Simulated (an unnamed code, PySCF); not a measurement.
Complex: CH4O (SMILES CO) (first 6 atoms) with CH4O (SMILES CO); geometry from B3LYP-D3(BJ)/def2-TZVP, rigid monomers moved along the line of their centres of mass till O2···H12 is 1.71 Å.
(charge 0, multiplicity 1):
```csv
atom,x (Å),y (Å),z (Å)
C,0.3047,-0.5928,-0.1516
O,-0.6332,0.2390,0.5350
H,0.0647,-1.6530,-0.0359
H,1.2762,-0.4058,0.3010
H,0.3547,-0.3419,-1.2145
H,-1.5125,0.0886,0.1731
C,0.4730,0.4840,3.7327
O,-0.2173,-0.5447,3.0500
H,1.3828,0.7971,3.2052
H,0.7643,0.0933,4.7081
H,-0.1533,1.3702,3.8925
H,-0.4675,-0.2157,2.1717
```

Counterpoise-corrected where a basis set is named; no monomer relaxation. Rows marked so take none.

Frozen-core correlation. Rows in 6-31G* carry no dispersion term and start afresh at each structure (6-31G* with six Cartesian d functions).

Programs: unnamed code (Gaussian basis) for Hartree–Fock, density functionals and correlated methods; PySCF for 6-31G* rows, the dispersion terms. Each number belongs to the level named beside it.

Task: What is the computed interaction energy (BP86/6-31G* (no counterpoise))?

Result: -6.3 kcal/mol

Task: What is the computed interaction energy (CCSD(T)/aug-cc-pVDZ)?

Result: -3.9 kcal/mol

Task: What is the computed interaction energy (PBE0-D4/def2-TZVPPD)?

Result: -5.4 kcal/mol

The unnamed code is a first-principles code.
